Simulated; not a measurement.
Reaction: C2H6S (methylsulfanylmethane, SMILES CSC) → C2H5S (SMILES [CH2]SC, doublet) + H (doublet) (the C-H bond breaks)
Each species at its own B3LYP-D3(BJ)/def2-TZVP minimum.

Total energies in hartree. Radicals and triplets start from unrestricted determinants; spin-orbit coupling is neglected. Correlated methods leave the cores frozen. No relativity. For partners of very few electrons the exact lower level stands in for a higher one.

```tsv
species	HF/cc-pV(T+d)Z	CCSD(T)/cc-pV(T+d)Z	HF/cc-pV(Q+d)Z	CCSD(T)/cc-pV(Q+d)Z	CCSD(T)/cc-pV(D+d)Z	CCSDT(Q)/cc-pV(D+d)Z
1: C2H6S (SMILES CSC)	-476.80438	-477.40946	-476.81330	-477.45258	-477.25546	-477.25726
2: C2H5S (SMILES S([CH2])C, doublet)	-476.17853	-476.74952	-476.18760	-476.79182	-476.60006	-476.60206
3: H (doublet)	-0.49981	-0.49981	-0.49995	-0.49995	-0.49928	-0.49928
```

### Question
Work out the bond dissociation energy (0 K, harmonic B3LYP-D3(BJ) zero-point energies) in kJ/mol: take Hartree-Fock from cc-pV(Q+d)Z, extrapolate the CCSD(T) correlation energy as X^-3 (X = 3, 4), and add CCSDT(Q) - CCSD(T) in cc-pV(D+d)Z. The further terms named in the bracket sum to -0.01433 hartree. 1 hartree = 2625.5 kJ/mol.

### Answer

Species 1: correlation (64·(-0.63928) - 27·(-0.60508))/37 = -0.66424; step -0.00180; E1 = -476.81330 + (-0.66424) + (-0.00180) = -477.47934
Species 2: correlation (64·(-0.60422) - 27·(-0.57099))/37 = -0.62847; step -0.00200; E2 = -476.18760 + (-0.62847) + (-0.00200) = -476.81807
Species 3: correlation (64·(0.00000) - 27·(0.00000))/37 = 0.00000; step +0.00000; E3 = -0.49995 + (0.00000) + (+0.00000) = -0.49995
-1·E1 +1·E2 +1·E3 -0.01433 = 0.14699 hartree = 385.9 kJ/mol.
